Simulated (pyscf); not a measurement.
`[F][W]([F])([F])([F])([F])[F]` + `[H][H]` -> `[F][WH]([F])([F])([F])[F]` + `[FH]`, a four-centre exchange (singlet surface; F–W, H–H broken, H–W, F–H formed). Structures and frequencies: ωB97X-D3(BJ)/def2-SVP in PySCF. Energies in eV from the separated reactants.

Small-basis levels: PySCF, no dispersion term, spherical d functions. 

Task: In single points BP86/6-31G*+LANL2DZ puts the saddle at 2.22 eV and the reaction energy at +2.28 eV. Should these be trusted to within a few kcal/mol? Compare with ωB97M-D3(BJ)/def2-TZVP.

Result: ωB97M-D3(BJ)/def2-TZVP gives ΔE‡ = 1.98 eV and ΔE = +1.56 eV. BP86/6-31G*+LANL2DZ lies 0.24 eV over it in the barrier and 0.72 eV over it in the reaction energy, so on this step it does not hold to within 0.13 eV. At BP86/6-31G*+LANL2DZ this geometry lies under one side, so its ΔE‡ may be no barrier of that level. ωB97M-D3(BJ)/def2-TZVP has limits of its own. On the product side the descent ends in a complex, 0.18 eV under the separated species and 0.57 eV under the saddle at ωB97X-D3(BJ)/def2-TZVP. One saddle was located; it need not be the lowest between these sides. Tungsten carries the def2 core potential in the def2 bases and that of LANL2DZ at the BP86 level, without spin-orbit coupling.
